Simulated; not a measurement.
Input:

Input:
```yaml
crystal:
  periodic: [false, false, false]
  atoms:
    - {symbol: C, position_ang: [-0.00108478, 0.01125913, 0.11444147]}
    - {symbol: C, position_ang: [-0.01259876, 0.13076463, 1.32913478]}
    - {symbol: C, position_ang: [0.01178222, -0.12228971, -1.24299295]}
    - {symbol: H, position_ang: [-0.02261568, 0.23473201, 2.38589352]}
    - {symbol: H, position_ang: [0.94544728, -0.15717806, -1.78780376]}
    - {symbol: H, position_ang: [-0.91142373, -0.19595820, -1.80158956]}
basis:
  gaussian:
    orbitals: def2-TZVPD
hamiltonian:
  xc: {name: r2SCANh}
magnetization: {spin_polarized: true, initial_magnetization: 1}
output: {forces: true}
```

What final total energy does it print?

-115.96891 Eh (r2SCANh/def2-TZVPD). The basis has 138 functions.
